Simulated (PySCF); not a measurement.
# CHF3O: the cost of one run

Computed with PySCF 2.14.0, with density-fitted response routines of our own, on a single molecule in the gas phase. Atoms are numbered from 0 throughout.

### 1 The molecule as given

6 atoms, charge 0, multiplicity 1; geometry from: MMFF94s. The atoms were then displaced at random by about 0.03 Å, so the start is not that level's minimum.

Bonds of the start (Å): O0–C1 1.49, C1–F2 1.35, C1–F3 1.25, C1–F4 1.32, O0–H5 0.96.

### 2 Geometry optimisation at PBE0-D3(BJ)/def2-SVP

What the job is given:

```
{"job": {"xc": "PBE0", "basis": "def2-SVP", "d3": "d3bj", "grid": 1, "shake": 0.03, "kind": "geom"}, "charge": 0, "multiplicity": 1}
O      0.951390    -0.595860    -0.457680
C     -0.338790     0.006150    -0.032390
F     -0.327800     1.349120    -0.174480
F     -1.238510    -0.462290    -0.761280
F     -0.491290    -0.317630     1.237480
H      1.508110    -0.075500     0.119080
```

The run is started by

```console
$ OMP_NUM_THREADS=1 python probes_run.py task.json out
```

This one command runs all jobs of the session in turn.

**Question.** How long does this first job take on 1 thread of Arm Neoverse V1, shared host, and how much memory does it need?

About 14 s, with a peak of 0.31 GiB.
